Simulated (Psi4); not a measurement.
# HNO2 (nitrous acid): TPSS/def2-TZVP

What is the vertical singlet–triplet gap of HNO2 (nitrous acid) at TPSS/def2-TZVP? 

The results are computed with Psi4 1.11.

2 further runs of the same task are left out: 2 set aside as unsound or not needed.

**1. The molecule**

HNO2: 4 atoms, total charge 0, spin state singlet. As SMILES, `O=NO`. The coordinates come from a PBE0-D4/def2-TZVP relaxation.

Bond lengths: O1–N2 1.162 Å, N2–O3 1.397 Å, O3–H4 0.967 Å. Angles: O1–N2–O3 111.2°, N2–O3–H4 102.9°.

**2. A single-point energy at TPSS/def2-TZVP**

calc.py reads:

```python
import psi4

psi4.set_memory('1600 MB')
psi4.set_num_threads(1)
psi4.set_output_file('output.dat', False)

m = psi4.geometry("""
0 1
O
N 1 1.161832
O 2 1.397344 1 111.21317
H 3 0.966964 2 102.94714 1 -179.99954
symmetry c1
""")

psi4.set_options({
    'basis': 'def2-TZVP',
    'puream': True,
    'e_convergence': 1e-09,
    'd_convergence': 1e-08,
    'scf_type': 'pk',
    'dft_radial_points': 99,
    'dft_spherical_points': 590,
})

E, wfn = psi4.energy("tpss", molecule=m, return_wfn=True)
print(f'tpss energy: {E:.10f} Eh')
for k, v in sorted(psi4.core.scalar_variables().items()):
    print(f'{k:45s} {v:18.10f}')
```

Run with:

```
python calc.py
```

output.dat:

```text
[...]
  Running in c1 symmetry.
[...]
  Nuclear repulsion =   70.553842733115431
[...]
  Multiplicity = 1
[...]
  Nalpha       = 12
  Nbeta        = 12
[...]
    Number of basis functions: 99
[...]
   @RKS iter   1:  -205.68266749307745   -1.59421e-01   6.70816e-03 ADIIS/DIIS
[...]
   @RKS iter  11:  -205.82704244881148   -3.09797e-12   5.35642e-09 DIIS
[...]
    Orbital Energies [Eh]
    ---------------------
    Doubly Occupied:
       1A    -18.959173     2A    -18.956616     3A    -14.273878
       4A     -1.164458     5A     -1.002846     6A     -0.638942
       7A     -0.524738     8A     -0.471208     9A     -0.464529
      10A     -0.374207    11A     -0.318617    12A     -0.240014
[...]
  @RKS Final Energy:  -205.82704244881148
   => Energetics <=
    Nuclear Repulsion Energy =             70.5538427331154310
    One-Electron Energy =                -421.2829127831907954
    Two-Electron Energy =                 169.3016604948945201
    DFT Exchange-Correlation Energy =     -24.3996328936306242
    Empirical Dispersion Energy =           0.0000000000000000
    VV10 Nonlocal Energy =                  0.0000000000000000
    Total Energy =                       -205.8270424488114827
[...]
 Multipole Moments:
 ------------------------------------------------------------------------------------
     Multipole            Electronic (a.u.)      Nuclear  (a.u.)        Total (a.u.)
 ------------------------------------------------------------------------------------
 L = 1.  Multiply by 2.5417464519 to convert [e a0] to [Debye]
 Dipole X            :          0.0000021           -0.0000069           -0.0000048
 Dipole Y            :          0.5653940           -0.6550151           -0.0896211
 Dipole Z            :         -0.7107050            1.5491681            0.8384631
 Magnitude           :                                                    0.8432391
[...]
```

On the terminal:

```text
tpss energy: -205.8270424488 Eh
CURRENT ENERGY                                   -205.8270424488
CURRENT REFERENCE ENERGY                         -205.8270424488
DD SOLVATION ENERGY                                 0.0000000000
DFT FUNCTIONAL TOTAL ENERGY                      -205.8270424488
DFT TOTAL ENERGY                                 -205.8270424488
DFT VV10 ENERGY                                     0.0000000000
DFT XC ENERGY                                     -24.3996328936
GRID ELECTRONS ALPHA                               11.9999999944
GRID ELECTRONS BETA                                11.9999999944
GRID ELECTRONS TOTAL                               23.9999999888
NUCLEAR REPULSION ENERGY                           70.5538427331
ONE-ELECTRON ENERGY                              -421.2829127832
PCM POLARIZATION ENERGY                             0.0000000000
PE ENERGY                                           0.0000000000
SCF ITERATION ENERGY                             -205.8270424488
SCF ITERATIONS                                     11.0000000000
SCF TOTAL ENERGY                                 -205.8270424488
TWO-ELECTRON ENERGY                               169.3016604949
XC GRID RADIAL POINTS                              99.0000000000
XC GRID SPHERICAL POINTS                          590.0000000000
XC GRID TOTAL POINTS                           225159.0000000000
```

Run time: 25 s. Hardware: 1 thread of AMD EPYC 9B14 (Zen 4), shared host; peak memory 0.75 GiB.

**3. The triplet: energy and gradient at UTPSS/def2-TZVP**

calc.inp reads:

```
memory 1.6 GB

molecule geom {
  0 3
  O
  N 1 1.161832
  O 2 1.397344 1 111.21317
  H 3 0.966964 2 102.94714 1 -179.99954
  units angstrom
  symmetry c1
  no_reorient
  no_com
}

set {
  basis                def2-TZVP
  reference            uks
  puream               true
  e_convergence        1e-09
  d_convergence        1e-08
  scf_type             pk
  dft_radial_points    99
  dft_spherical_points 590
  maxiter              100
}

E, wfn = gradient("tpss", return_wfn=True)
oeprop(wfn, "QUADRUPOLE", "MULLIKEN_CHARGES", "WIBERG_LOWDIN_INDICES")
print_variables()
```

Run with:

```
psi4 calc.inp calc.out -n 1
```

calc.out:

```text
[...]
  Running in c1 symmetry.
[...]
  Nuclear repulsion =   70.553842733115431
[...]
  Multiplicity = 3
[...]
  Nalpha       = 13
  Nbeta        = 11
[...]
    Number of basis functions: 99
[...]
   @UKS iter   1:  -205.62175238881113   -9.85055e-02   5.76674e-03 ADIIS/DIIS
[...]
   @UKS iter  12:  -205.73430199522221   -1.52056e-11   8.84522e-09 DIIS
[...]
   @S^2 Observed:                2.005534084E+00
[...]
  @UKS Final Energy:  -205.73430199522221
   => Energetics <=
    Nuclear Repulsion Energy =             70.5538427331154310
    One-Electron Energy =                -421.3003536384119343
    Two-Electron Energy =                 169.4580313119420794
    DFT Exchange-Correlation Energy =     -24.4458224018677512
    Empirical Dispersion Energy =           0.0000000000000000
    VV10 Nonlocal Energy =                  0.0000000000000000
    Total Energy =                       -205.7343019952222107
[...]
  -Total Gradient:
     Atom            X                  Y                   Z
    ------   -----------------  -----------------  -----------------
       1       -0.000000035483    -0.023886369786     0.122052925117
       2        0.000000024536    -0.007238330917    -0.086659777956
       3       -0.000000014231     0.029739371524    -0.026110057881
       4        0.000000025015     0.001389774473    -0.009288001539
[...]
 Multipole Moments:
 ------------------------------------------------------------------------------------
     Multipole            Electronic (a.u.)      Nuclear  (a.u.)        Total (a.u.)
 ------------------------------------------------------------------------------------
 L = 1.  Multiply by 2.5417464519 to convert [e a0] to [Debye]
 Dipole X            :          0.0000018           -0.0000069           -0.0000051
 Dipole Y            :          0.5318662           -0.6550151           -0.1231489
 Dipole Z            :         -0.6475621            1.5491681            0.9016060
 Magnitude           :                                                    0.9099775
 L = 2.  Multiply by 1.3450342976 to convert [e a0^2] to [Debye ang]
 Quadrupole XX       :        -12.5001913            0.0000000          -12.5001913
 Quadrupole XY       :         -0.0000115            0.0000186            0.0000071
[...]
  Mulliken Charges: (a.u.)
   Center  Symbol    Alpha    Beta     Spin     Total
       1     O     4.47451  3.66298  0.81153 -0.13748
       2     N     3.91445  3.00280  0.91165  0.08275
       3     O     4.27434  3.99555  0.27879 -0.26988
       4     H     0.33671  0.33867 -0.00197  0.32462
   Total alpha = 13.00000, Total beta = 11.00000, Total charge = -0.00000
  Wiberg Bond Indices using Orthogonal Lowdin Orbitals:
  Total Bond Index:
  Irrep: 1 Size: 4 x 4
[...]
```

Run time: 51 s. Hardware: 1 thread of AMD EPYC 9B14 (Zen 4), shared host; peak memory 0.75 GiB.

**4. Summary of results**

Level: TPSS/def2-TZVP.

| quantity | value |
| --- | --- |
| singlet: total energy | -205.82704 Eh |
| singlet: dipole moment | 2.14 D |
| singlet: HOMO energy | -6.53 eV |
| singlet: LUMO energy | -3.16 eV |
| singlet: HOMO–LUMO gap | 3.37 eV |
| triplet: total energy | -205.73430 Eh |
| triplet: dipole moment | 2.31 D |
| triplet: HOMO energy (highest over α and β) | -3.81 eV |
| triplet: ⟨S²⟩ | 2.006 |
| triplet: largest force on an atom | 6.395 eV/Å |
| vertical energy of the triplet above the singlet | 2.524 eV |

At this shape the triplet lies 2.52 eV (243 kJ/mol) above the singlet. Mulliken charges (triplet) run from -0.27 on O3 to +0.32 on H4; they depend strongly on the basis.
